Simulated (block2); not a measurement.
# A workflow on AlH (SMILES [AlH])

Wanted: a series of 21 runs (DMRG/cc-pVDZ) of AlH. The setting varied is the bond dimension. Input form: a Python script.

The calculation is run with block2 0.5.4.

1 further run of the same task is left out (set aside as unsound or not needed).

## (1) The system as given

AlH has 2 atoms, charge 0, and is taken as a singlet. As SMILES, `[AlH]`. The shape comes from GFN2-xTB, which is rough for such elements, and wasn't checked as a minimum.

Bond lengths: Al1–H2 1.613 Å.

## (2) The energy at DMRG/cc-pVDZ (start occupation bias 0.2) (run 1)

Contents of block2_dmrg.py:

```python
import numpy as np
from pyscf import gto, mcscf, scf
from pyblock2._pyscf.ao2mo import integrals as itg
from pyblock2.driver.core import DMRGDriver, SymmetryTypes

geom = """
Al     0.000000     0.000000     0.000000
H      0.000000     0.000000     1.613470
"""
mol = gto.M(
    atom=geom,
    basis="cc-pvdz",
    charge=0,
    spin=0,
    verbose=4,
)
print("basis functions                = %d" % (mol.nao))
mf = scf.RHF(mol)
mf.conv_tol = 1e-10
mf.max_cycle = 200
mf.kernel()
if not mf.converged:
    mf = mf.newton().run(mf.mo_coeff, mf.mo_occ)
print("E(SCF)                         = %.10f" % (mf.e_tot))
ncas, n_elec, spin, ecore, h1e, g2e, orb_sym = itg.get_rhf_integrals(mf, ncore=5, ncas=18, pg_symm=False, g2e_symm=1)
dmrg = DMRGDriver(scratch="./tmp", symm_type=SymmetryTypes.SU2, stack_mem=1500 << 20, n_threads=1)
idx = dmrg.orbital_reordering(h1e, g2e, method="fiedler")
print("orbital order:", idx.tolist())
h1e = h1e[np.ix_(idx, idx)]
g2e = g2e[np.ix_(idx, idx, idx, idx)]
orb_sym = np.array(orb_sym)[idx]
dmrg.initialize_system(n_sites=ncas, n_elec=n_elec, spin=spin, orb_sym=orb_sym)
mpo = dmrg.get_qc_mpo(h1e=h1e, g2e=g2e, ecore=ecore, iprint=1)
occs = np.array([1.8] * 2 + [0.2] * 16)[idx]
psi = dmrg.get_random_mps(tag="GS", bond_dim=4, nroots=1, occs=occs)
bond_dims = [4] * 3 + [5] * 4
noises = [0.0001] * 3 + [1e-05] * 4 + [0]
thrds = [1e-09] * 7
e = dmrg.dmrg(mpo, psi, n_sweeps=13, tol=1e-06, bond_dims=bond_dims, noises=noises, thrds=thrds, iprint=2)
ms, dws, es = dmrg.get_dmrg_results()
print("max discarded weight           = %.3e" % (dws[-1]))
print(f"final energy                   = {e:.10f}")
dm1 = dmrg.get_1pdm(psi)
print("occupation numbers             =", np.round(np.linalg.eigvalsh(dm1)[::-1], 5).tolist())
c_act = mf.mo_coeff[:, 5:23][:, idx]
dm_ao = c_act @ dm1 @ c_act.T + 2 * mf.mo_coeff[:, :5] @ mf.mo_coeff[:, :5].T
print("dipole moment (debye)          =", np.round(scf.hf.dip_moment(mol, dm_ao, verbose=0), 4).tolist())
print("largest bipartite entropy      = %.4f" % (max(dmrg.get_bipartite_entanglement(psi))))
csf, coef = dmrg.get_csf_coefficients(psi, cutoff=0.05, iprint=1)
print(f"leading coefficient squared    = {np.max(np.abs(coef)) ** 2:.4f}")
ci = mcscf.CASCI(mf, 18, (2, 2))
ci.fix_spin_(ss=0)
ci.fcisolver.conv_tol = 1e-10
ci.fcisolver.max_cycle = 200
ci.kernel()
print("FCI energy                     = %.10f" % (ci.e_tot))
```

On the command line:

```console
$ python block2_dmrg.py
```

Output:

```text
[INPUT] verbose = 4
[INPUT] num. atoms = 2
[INPUT] num. electrons = 14
[INPUT] charge = 0
[INPUT] spin (= nelec alpha-beta = 2S) = 0
[INPUT] symmetry False subgroup None
[INPUT] Mole.unit = angstrom
[INPUT] Symbol           X                Y                Z      unit          X                Y                Z       unit  Magmom
[INPUT]  1 Al     0.000000000000   0.000000000000   0.000000000000 AA    0.000000000000   0.000000000000   0.000000000000 Bohr   0.0
[INPUT]  2 H      0.000000000000   0.000000000000   1.613470000000 AA    0.000000000000   0.000000000000   3.049016410202 Bohr   0.0

nuclear repulsion = 4.26367006635388
number of shells = 8
number of NR pGTOs = 48
number of NR cGTOs = 23
basis = cc-pvdz
ecp = {}
CPU time:         0.55
basis functions                = 23

******** <class 'pyscf.scf.hf.RHF'> ********
method = RHF
initial guess = minao
damping factor = 0
level_shift factor = 0
DIIS = <class 'pyscf.scf.diis.CDIIS'>
diis_start_cycle = 1
diis_space = 8
diis_damp = 0
SCF conv_tol = 1e-10
SCF conv_tol_grad = None
SCF max_cycles = 200
direct_scf = True
direct_scf_tol = 1e-13
chkfile to save SCF result = tmpg8k94obi
max_memory 1800 MB (current use 102 MB)
Set gradient conv threshold to 1e-05
Initial guess from minao.
init E= -242.236570893161
  HOMO = -0.170114607016176  LUMO = 0.00535755716065554  gap/eV = 4.77484
cycle= 1 E= -242.444463933966  delta_E= -0.208  |g|= 0.115  |ddm|= 0.996
  HOMO = -0.289218632532136  LUMO = 0.0260102912691045  gap/eV = 8.57782
cycle= 2 E= -242.45290348571  delta_E= -0.00844  |g|= 0.0261  |ddm|= 0.315
  HOMO = -0.285698953759231  LUMO = 0.032776792721178  gap/eV = 8.66617
cycle= 3 E= -242.453489513582  delta_E= -0.000586  |g|= 0.00532  |ddm|= 0.0884
  HOMO = -0.285721442215809  LUMO = 0.0325901590650482  gap/eV = 8.66170
cycle= 4 E= -242.453519745933  delta_E= -3.02e-05  |g|= 0.000693  |ddm|= 0.0233
  HOMO = -0.28580020620213  LUMO = 0.0324459123316576  gap/eV = 8.65992
cycle= 5 E= -242.45352031968  delta_E= -5.74e-07  |g|= 0.000111  |ddm|= 0.00407
  HOMO = -0.285796603791896  LUMO = 0.0324367499662237  gap/eV = 8.65957
cycle= 6 E= -242.45352033527  delta_E= -1.56e-08  |g|= 9.79e-06  |ddm|= 0.000881
  HOMO = -0.285794147819328  LUMO = 0.0324382665982808  gap/eV = 8.65955
cycle= 7 E= -242.453520335368  delta_E= -9.75e-11  |g|= 7.44e-07  |ddm|= 7.85e-05
  HOMO = -0.285794139344879  LUMO = 0.0324383229611241  gap/eV = 8.65955
Extra cycle  E= -242.453520335368  delta_E= -2.56e-13  |g|= 2.18e-07  |ddm|= 4.73e-06
converged SCF energy = -242.453520335368
E(SCF)                         = -242.4535203354
orbital order: [12, 11, 7, 8, 3, 2, 5, 9, 10, 1, 6, 4, 0, 13, 14, 16, 15, 17]
integral symmetrize error =  0.0
integral cutoff error =  5.532227775061312e-21
mpo terms =      58543

Build MPO | Nsites =    18 | Nterms =      58543 | Algorithm = FastBIP | Cutoff = 1.00e-20
 Site =     0 /    18 .. Mmpo =    14 DW = 0.00e+00 NNZ =       14 SPT = 0.0000 Tmvc = 0.002 T = 0.007
 Site =     1 /    18 .. Mmpo =    50 DW = 0.00e+00 NNZ =       56 SPT = 0.9200 Tmvc = 0.002 T = 0.009
 Site =     2 /    18 .. Mmpo =    80 DW = 0.00e+00 NNZ =      892 SPT = 0.7770 Tmvc = 0.003 T = 0.012
 Site =     3 /    18 .. Mmpo =   110 DW = 0.00e+00 NNZ =     1131 SPT = 0.8715 Tmvc = 0.003 T = 0.013
 Site =     4 /    18 .. Mmpo =   148 DW = 0.00e+00 NNZ =     1728 SPT = 0.8939 Tmvc = 0.003 T = 0.015
 Site =     5 /    18 .. Mmpo =   194 DW = 0.00e+00 NNZ =     2389 SPT = 0.9168 Tmvc = 0.004 T = 0.017
 Site =     6 /    18 .. Mmpo =   248 DW = 0.00e+00 NNZ =     3120 SPT = 0.9352 Tmvc = 0.005 T = 0.019
 Site =     7 /    18 .. Mmpo =   310 DW = 0.00e+00 NNZ =     3757 SPT = 0.9511 Tmvc = 0.005 T = 0.020
 Site =     8 /    18 .. Mmpo =   380 DW = 0.00e+00 NNZ =     4388 SPT = 0.9628 Tmvc = 0.006 T = 0.022
 Site =     9 /    18 .. Mmpo =   310 DW = 0.00e+00 NNZ =    24572 SPT = 0.7914 Tmvc = 0.007 T = 0.043
 Site =    10 /    18 .. Mmpo =   248 DW = 0.00e+00 NNZ =     3750 SPT = 0.9512 Tmvc = 0.003 T = 0.013
 Site =    11 /    18 .. Mmpo =   194 DW = 0.00e+00 NNZ =     3081 SPT = 0.9360 Tmvc = 0.002 T = 0.010
 Site =    12 /    18 .. Mmpo =   148 DW = 0.00e+00 NNZ =     2392 SPT = 0.9167 Tmvc = 0.002 T = 0.009
 Site =    13 /    18 .. Mmpo =   110 DW = 0.00e+00 NNZ =     1737 SPT = 0.8933 Tmvc = 0.001 T = 0.006
 Site =    14 /    18 .. Mmpo =    80 DW = 0.00e+00 NNZ =     1138 SPT = 0.8707 Tmvc = 0.001 T = 0.004
 Site =    15 /    18 .. Mmpo =    50 DW = 0.00e+00 NNZ =      931 SPT = 0.7672 Tmvc = 0.001 T = 0.003
 Site =    16 /    18 .. Mmpo =    14 DW = 0.00e+00 NNZ =       55 SPT = 0.9214 Tmvc = 0.000 T = 0.000
 Site =    17 /    18 .. Mmpo =     1 DW = 0.00e+00 NNZ =       14 SPT = 0.0000 Tmvc = 0.000 T = 0.000
Ttotal =      0.224 Tmvc-total = 0.051 MPO bond dimension =   380 MaxDW = 0.00e+00
NNZ =        55145 SIZE =       602596 SPT = 0.9085

[... 22 lines left out ...]
 --> Site =    0-   1 .. Mmps =    1 Ndav =   4 E =   -240.9449785852 Error = 0.00e+00 FLOPS = 1.67e+06 Tdav = 0.00 T = 0.00
[... 6 lines left out ...]
 --> Site =    7-   8 .. Mmps =    4 Ndav =   5 E =   -241.7127693784 Error = 0.00e+00 FLOPS = 4.48e+07 Tdav = 0.00 T = 0.01
[... 6 lines left out ...]
 --> Site =   14-  15 .. Mmps =    4 Ndav =   3 E =   -242.4700353171 Error = 1.70e-08 FLOPS = 1.68e+07 Tdav = 0.00 T = 0.01
[... 15 lines left out ...]
 <-- Site =   12-  13 .. Mmps =    4 Ndav =   4 E =   -242.4721067797 Error = 4.19e-05 FLOPS = 8.08e+07 Tdav = 0.00 T = 0.01
[... 6 lines left out ...]
 <-- Site =    5-   6 .. Mmps =    4 Ndav =   4 E =   -242.4805925933 Error = 7.55e-06 FLOPS = 1.03e+08 Tdav = 0.00 T = 0.01
[... 15 lines left out ...]
 --> Site =    1-   2 .. Mmps =    3 Ndav =   1 E =   -242.4810178216 Error = 0.00e+00 FLOPS = 1.23e+07 Tdav = 0.00 T = 0.00
[... 6 lines left out ...]
 --> Site =    8-   9 .. Mmps =    4 Ndav =   4 E =   -242.4811386425 Error = 1.48e-04 FLOPS = 8.39e+07 Tdav = 0.00 T = 0.04
[... 6 lines left out ...]
 --> Site =   15-  16 .. Mmps =    4 Ndav =   3 E =   -242.4817606432 Error = 3.28e-08 FLOPS = 2.04e+07 Tdav = 0.00 T = 0.00
[... 15 lines left out ...]
 <-- Site =   11-  12 .. Mmps =    5 Ndav =   5 E =   -242.4833907125 Error = 3.66e-04 FLOPS = 1.45e+08 Tdav = 0.00 T = 0.01
[... 6 lines left out ...]
 <-- Site =    4-   5 .. Mmps =    5 Ndav =   5 E =   -242.4988152721 Error = 1.09e-07 FLOPS = 1.60e+08 Tdav = 0.00 T = 0.01
[... 15 lines left out ...]
 --> Site =    2-   3 .. Mmps =    5 Ndav =   3 E =   -242.4996476816 Error = 5.74e-09 FLOPS = 8.36e+07 Tdav = 0.00 T = 0.01
[... 6 lines left out ...]
 --> Site =    9-  10 .. Mmps =    5 Ndav =   6 E =   -242.5029786538 Error = 1.37e-03 FLOPS = 1.11e+08 Tdav = 0.00 T = 0.05
[... 6 lines left out ...]
 --> Site =   16-  17 .. Mmps =    5 Ndav =   1 E =   -242.5019615006 Error = 1.92e-09 FLOPS = 4.95e+06 Tdav = 0.00 T = 0.00
[... 15 lines left out ...]
 <-- Site =   10-  11 .. Mmps =    5 Ndav =   5 E =   -242.5021599954 Error = 1.18e-04 FLOPS = 1.19e+08 Tdav = 0.00 T = 0.02
[... 6 lines left out ...]
 <-- Site =    3-   4 .. Mmps =    5 Ndav =   3 E =   -242.5065532743 Error = 1.90e-07 FLOPS = 1.19e+08 Tdav = 0.00 T = 0.01
[... 15 lines left out ...]
 --> Site =    3-   4 .. Mmps =    5 Ndav =   3 E =   -242.5065563111 Error = 8.11e-07 FLOPS = 1.17e+08 Tdav = 0.00 T = 0.01
[... 6 lines left out ...]
 --> Site =   10-  11 .. Mmps =    5 Ndav =   5 E =   -242.5077995846 Error = 9.12e-04 FLOPS = 1.23e+08 Tdav = 0.00 T = 0.02
[... 15 lines left out ...]
 <-- Site =   16-  17 .. Mmps =    3 Ndav =   1 E =   -242.5076653177 Error = 0.00e+00 FLOPS = 5.14e+06 Tdav = 0.00 T = 0.00
[... 6 lines left out ...]
 <-- Site =    9-  10 .. Mmps =    5 Ndav =   4 E =   -242.5090148220 Error = 5.16e-05 FLOPS = 8.65e+07 Tdav = 0.00 T = 0.04
[... 6 lines left out ...]
 <-- Site =    2-   3 .. Mmps =    5 Ndav =   2 E =   -242.5089479790 Error = 6.12e-14 FLOPS = 8.51e+07 Tdav = 0.00 T = 0.01
[... 15 lines left out ...]
 --> Site =    4-   5 .. Mmps =    5 Ndav =   1 E =   -242.5089479790 Error = 8.86e-19 FLOPS = 6.73e+07 Tdav = 0.00 T = 0.01
[... 6 lines left out ...]
 --> Site =   11-  12 .. Mmps =    5 Ndav =   5 E =   -242.5138778266 Error = 2.49e-03 FLOPS = 1.22e+08 Tdav = 0.00 T = 0.02
[... 15 lines left out ...]
 <-- Site =   15-  16 .. Mmps =    5 Ndav =   1 E =   -242.5095112794 Error = 3.01e-20 FLOPS = 2.24e+07 Tdav = 0.00 T = 0.00
[... 6 lines left out ...]
 <-- Site =    8-   9 .. Mmps =    5 Ndav =   3 E =   -242.5100888758 Error = 6.00e-05 FLOPS = 9.69e+07 Tdav = 0.00 T = 0.05
[... 6 lines left out ...]
 <-- Site =    1-   2 .. Mmps =    5 Ndav =   1 E =   -242.5099895178 Error = 4.26e-18 FLOPS = 2.97e+07 Tdav = 0.00 T = 0.00
[... 15 lines left out ...]
 --> Site =    5-   6 .. Mmps =    5 Ndav =   1 E =   -242.5099895178 Error = 1.67e-18 FLOPS = 6.56e+07 Tdav = 0.00 T = 0.01
[... 6 lines left out ...]
 --> Site =   12-  13 .. Mmps =    5 Ndav =   4 E =   -242.5094881230 Error = 3.88e-05 FLOPS = 1.21e+08 Tdav = 0.00 T = 0.01
[... 15 lines left out ...]
 <-- Site =   14-  15 .. Mmps =    5 Ndav =   1 E =   -242.5094110730 Error = 4.53e-19 FLOPS = 4.61e+07 Tdav = 0.00 T = 0.01
[... 6 lines left out ...]
 <-- Site =    7-   8 .. Mmps =    5 Ndav =   4 E =   -242.5103516183 Error = 3.47e-04 FLOPS = 1.35e+08 Tdav = 0.00 T = 0.02
[... 1 line left out ...]
 <-- Site =    5-   6 .. Mmps =    5 Ndav =   1 E =   -242.5099567426 Error = 1.16e-16 FLOPS = 6.80e+07 Tdav = 0.00 T = 0.01
 <-- Site =    4-   5 .. Mmps =    5 Ndav =   2 E =   -242.5099569288 Error = 2.77e-09 FLOPS = 1.00e+08 Tdav = 0.00 T = 0.01
 <-- Site =    3-   4 .. Mmps =    5 Ndav =   1 E =   -242.5099569270 Error = 1.19e-17 FLOPS = 7.06e+07 Tdav = 0.00 T = 0.01
 <-- Site =    2-   3 .. Mmps =    5 Ndav =   1 E =   -242.5099569270 Error = 1.49e-18 FLOPS = 6.33e+07 Tdav = 0.00 T = 0.01
 <-- Site =    1-   2 .. Mmps =    5 Ndav =   1 E =   -242.5099569270 Error = 1.29e-16 FLOPS = 2.91e+07 Tdav = 0.00 T = 0.00
 <-- Site =    0-   1 .. Mmps =    3 Ndav =   1 E =   -242.5099569270 Error = 3.69e-25 FLOPS = 6.03e+06 Tdav = 0.00 T = 0.00
[... 1 line left out ...]
Time sweep =        0.232 | 825 KFLOP/SWP
 | Dmem = 14.9 KB (3%) | Imem = 22.7 KB (97%) | Hmem = 196 KB | Wmem = 288 B | Pmem = 0 B
 | Tread = 0.001 | Twrite = 0.003 | Tfpread = 0.000 | Tfpwrite = 0.000 | Tmporead = 0.000
 | data = 82.7 KB | cpsd = 48.4 KB | Tasync = 0.000
 | Trot = 0.005 | Tctr = 0.001 | Tint = 0.001 | Tmid = 0.000 | Tdctr = 0.002 | Tdiag = 0.005 | Tinfo = 0.010
 | Teff = 0.182 | Tprt = 0.000 | Teig = 0.009 | Tblk = 0.209 | Tmve = 0.021 | Tdm = 0.000 | Tsplt = 0.001 | Tsvd = 0.000 | Torth = 0.000

Sweep =   12 | Direction =  forward | Bond dimension =    5 | Noise =  0.00e+00 | Dav threshold =  1.00e-07
 --> Site =    0-   1 .. Mmps =    3 Ndav =   1 E =   -242.5099569270 Error = 0.00e+00 FLOPS = 6.64e+06 Tdav = 0.00 T = 0.00
 --> Site =    1-   2 .. Mmps =    5 Ndav =   1 E =   -242.5099569270 Error = 7.69e-20 FLOPS = 2.70e+07 Tdav = 0.00 T = 0.00
 --> Site =    2-   3 .. Mmps =    5 Ndav =   1 E =   -242.5099569270 Error = 7.05e-19 FLOPS = 6.24e+07 Tdav = 0.00 T = 0.01
 --> Site =    3-   4 .. Mmps =    5 Ndav =   1 E =   -242.5099569270 Error = 2.18e-19 FLOPS = 5.72e+07 Tdav = 0.00 T = 0.01
 --> Site =    4-   5 .. Mmps =    5 Ndav =   1 E =   -242.5099569270 Error = 4.46e-18 FLOPS = 6.80e+07 Tdav = 0.00 T = 0.01
 --> Site =    5-   6 .. Mmps =    5 Ndav =   1 E =   -242.5099569270 Error = 1.59e-18 FLOPS = 6.88e+07 Tdav = 0.00 T = 0.01
 --> Site =    6-   7 .. Mmps =    5 Ndav =   1 E =   -242.5099569270 Error = 6.03e-19 FLOPS = 5.97e+07 Tdav = 0.00 T = 0.02
 --> Site =    7-   8 .. Mmps =    5 Ndav =   4 E =   -242.5103521443 Error = 3.48e-04 FLOPS = 1.36e+08 Tdav = 0.00 T = 0.01
 --> Site =    8-   9 .. Mmps =    5 Ndav =   3 E =   -242.5100541107 Error = 5.99e-05 FLOPS = 9.52e+07 Tdav = 0.00 T = 0.05
 --> Site =    9-  10 .. Mmps =    5 Ndav =   3 E =   -242.5100235452 Error = 4.94e-05 FLOPS = 7.94e+07 Tdav = 0.00 T = 0.04
 --> Site =   10-  11 .. Mmps =    5 Ndav =   4 E =   -242.5110531608 Error = 1.28e-03 FLOPS = 8.87e+07 Tdav = 0.00 T = 0.02
 --> Site =   11-  12 .. Mmps =    5 Ndav =   4 E =   -242.5143242253 Error = 2.53e-03 FLOPS = 1.19e+08 Tdav = 0.00 T = 0.02
 --> Site =   12-  13 .. Mmps =    5 Ndav =   3 E =   -242.5097023999 Error = 3.84e-05 FLOPS = 1.13e+08 Tdav = 0.00 T = 0.01
 --> Site =   13-  14 .. Mmps =    5 Ndav =   2 E =   -242.5096261078 Error = 4.88e-15 FLOPS = 7.21e+07 Tdav = 0.00 T = 0.01
 --> Site =   14-  15 .. Mmps =    5 Ndav =   1 E =   -242.5096261078 Error = 6.84e-20 FLOPS = 5.16e+07 Tdav = 0.00 T = 0.01
 --> Site =   15-  16 .. Mmps =    5 Ndav =   1 E =   -242.5096261078 Error = 6.39e-20 FLOPS = 2.26e+07 Tdav = 0.00 T = 0.01
 --> Site =   16-  17 .. Mmps =    5 Ndav =   1 E =   -242.5096261078 Error = 8.08e-32 FLOPS = 5.33e+06 Tdav = 0.00 T = 0.00
Time elapsed =      3.062 | E =    -242.5143242253 | DE = -2.77e-04 | DW = 2.53493e-03
Time sweep =        0.237 | 745 KFLOP/SWP
 | Dmem = 14.9 KB (3%) | Imem = 22.7 KB (97%) | Hmem = 196 KB | Wmem = 288 B | Pmem = 0 B
 | Tread = 0.002 | Twrite = 0.003 | Tfpread = 0.001 | Tfpwrite = 0.000 | Tmporead = 0.000
 | data = 82.8 KB | cpsd = 52.7 KB | Tasync = 0.000
 | Trot = 0.005 | Tctr = 0.001 | Tint = 0.001 | Tmid = 0.000 | Tdctr = 0.004 | Tdiag = 0.005 | Tinfo = 0.015
 | Teff = 0.182 | Tprt = 0.000 | Teig = 0.008 | Tblk = 0.209 | Tmve = 0.026 | Tdm = 0.000 | Tsplt = 0.001 | Tsvd = 0.000 | Torth = 0.000

ATTENTION: DMRG is not converged to desired tolerance of 1.000e-06
max discarded weight           = 2.535e-03
final energy                   = -242.5143242253
occupation numbers             = [1.97785, 1.8811, 0.05384, 0.05374, 0.00994, 0.00514, 0.00472, 0.00421, 0.00371, 0.00167, 0.00126, 0.00096, 0.00095, 0.00027, 0.00027, 0.00013, 0.00013, 8e-05]
dipole moment (debye)          = [-0.0, 0.0, 0.0322]
largest bipartite entropy      = 0.2680
mps center changed (temporarily)
DTRIE T =      0.002
Number of CSF =          9 (cutoff =      0.05)
Sum of weights of included CSF =    0.964064592611076

CSF          0 000000000200200000  =   -0.962999744471464
CSF          1 000020000000200000  =    0.094965713691937
CSF          2 000002000000200000  =    0.094916154291738
CSF          3 000002000+00-00000  =   -0.060561553561731
CSF          4 000020000+00-00000  =   -0.060551993836171
CSF          5 0000+00-0000200000  =   -0.054574342676221
CSF          6 00000+00-000200000  =   -0.053243706637437
CSF          7 000+-0000000200000  =    0.052554148825601
CSF          8 00+00-000000200000  =    0.052527004247852
leading coefficient squared    = 0.9274

******** <class 'pyscf.mcscf.casci.CASCI'> ********
CAS (2e+2e, 18o), ncore = 5, nvir = 0
natorb = False
canonicalization = True
sorting_mo_energy = False
max_memory 1800 MB (current use 271 MB)
******** <class 'pyscf.fci.addons.SpinPenaltyFCISolver'> ********
max. cycles = 200
conv_tol = 1e-10
davidson only = True
linear dependence = 1e-12
level shift = 0.001
max iter space = 12
max_memory 1800 MB
nroots = 1
pspace_size = 400
spin = None
Density matrix diagonal elements [1.94487791e+00 1.87768194e+00 4.12538308e-02 4.12538308e-02
 1.55456238e-02 5.91091606e-03 1.14420507e-02 8.83777984e-03
 8.83777984e-03 1.21601960e-02 1.21601960e-02 4.37991965e-04
 4.37992127e-04 5.16374438e-03 8.92322062e-03 1.95076253e-03
 1.95076253e-03 1.17347393e-03]
CASCI converged
CASCI E = -242.528518738144  E(CI) = -3.51983858888482  S^2 = 0.0000000
FCI energy                     = -242.5285187381
```

It took 7.2 s on 1 thread of Arm Neoverse V1, shared host; peak memory 0.27 GiB.

The run stopped without converging.

[end of part 1 of 4]
